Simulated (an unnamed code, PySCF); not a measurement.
System: trimethyl borate, C3H9BO3, charge 0, multiplicity 1. 
Structure (B3LYP-D3(BJ)/def2-TZVP (unnamed code) minimum search):
SMILES: B(OC)(OC)OC
```xyz
16

B      0.0000     0.0000     0.0000
O      0.7067     1.1057     0.3787
C      0.2005     2.4109     0.1274
O      0.4986    -1.2472     0.2479
C      1.7523    -1.4105     0.8995
O     -1.2053     0.1415    -0.6266
C     -1.9528    -1.0005    -1.0270
H      0.9290     3.1222     0.5137
H      0.0622     2.5790    -0.9424
H     -0.7567     2.5641     0.6295
H      1.7380    -0.9640     1.8956
H      2.5569    -0.9490     0.3238
H      1.9371    -2.4801     0.9856
H     -1.3907    -1.6076    -1.7392
H     -2.2097    -1.6226    -0.1674
H     -2.8661    -0.6421    -1.4994
```
Charge 0, spin multiplicity 1.


Wanted: enthalpy of formation at 298 K (from the atomisation energy, B3LYP-D3(BJ)/def2-TZVP harmonic zero-point and thermal terms from the unnamed code, and the atoms' enthalpies of formation in the G2/97 table, which holds older values for B and Si; no spin-orbit terms, and no core term in the frozen-core levels), in eV. Valence correlation only, unless marked. UHF or UKS for open shells. Spin-orbit coupling is left out. No relativistic terms. The coupled-cluster limit lacks core correlation, which all-electron functionals hold. CBS(X,Y): correlation extrapolated as X^-3; Hartree-Fock from the larger set. The bracket is a focal-point correction in the basis named.

```csv
level,program,enthalpy of formation at 298 K (eV)
HF/6-31G,unnamed code,12.68
HF/cc-pVTZ,unnamed code,8.73
HF-D4/def2-TZVPD,PySCF + dftd4,7.76
BLYP/def2-TZVPD,unnamed code,-8.57
```

Predict the RI-MP2/CBS(cc-pVTZ,cc-pVQZ)+[CCSD(T)-MP2]/cc-pVDZ result (unnamed code).

-9.42 eV
